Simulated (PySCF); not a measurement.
Substituent effects on chemical shifts

Parent skeleton `[cH:1]1[cH:2][cH:3][s:4][cH:5]1`; one hydrogen on atom 3 is replaced by X. Hydrogens on one atom are averaged.

- GFN2-xTB geometry
- NMR shieldings at PBE0/pcSseg-1/GIAO
- code: PySCF 2.14.0 with density-fitted response routines
- relativity neglected, isolated molecule, single conformer, rapidly exchanging positions averaged

Referencing at the same level of theory: 13C and 1H vs TMS; CS2 for 33S.

Parent (X = H): C1 130.8, C2 130.8, C3 133.8, S4 225.6, C5 133.8, H(C1) 7.27, H(C2) 7.27, H(C5) 7.22 ppm. Effects are Δδ = δ(X) − δ(H), positive for deshielding.

Known members:
```tsv
X	C1	C2	C3	S4	C5	H(C1)	H(C2)	H(C5)
OCHO	-0.6	-10.9	+30.2	-22.4	-10.7	-0.24	+0.86	-0.49
SO2CH3	-0.1	+5.2	+21.2	+7.7	+8.0	-0.04	+0.47	+0.35
CH2OCH3	+2.0	+1.9	+18.2	+20.2	-0.9	+0.04	+0.15	-0.14
OH	+0.2	-23.2	+37.3	-40.2	-19.0	-0.44	-0.91	-1.12
CH=NMe	+0.1	+3.8	+21.3	+4.8	+4.8	-0.13	-0.05	+0.08
```

Four more derivatives gave (Δδ, ppm):
```tsv
compound	C1	C2	C3	S4	C5	H(C1)	H(C2)	H(C5)
1	+0.3	-29.1	+30.3	-38.6	-19.2	-0.51	-1.42	-1.09
2	+1.4	+0.0	+19.3	+4.5	-2.6	-0.14	-0.23	-0.26
3	+1.0	-27.6	+31.6	-43.5	-17.9	-0.40	-1.40	-0.93
4	+2.2	+11.4	+11.2	+33.6	+13.7	+0.20	+0.67	+0.65
```

Their substituents are NHCH3, NMe2, SO2CF3, allyl. Which is which?

Answers

1: X = NHCH3 (CNc1cccs1); 2: X = allyl (C=CCc1cccs1); 3: X = NMe2 (CN(C)c1cccs1); 4: X = SO2CF3 (O=S(=O)(c1cccs1)C(F)(F)F).

Run times: 10 timed runs behind this (PBE0/pcSseg-1 NMR shielding; inputs of 9 to 17 atoms) took 6.8 to 59 s of wall time each (median 34 s), on one thread (processor not recorded).
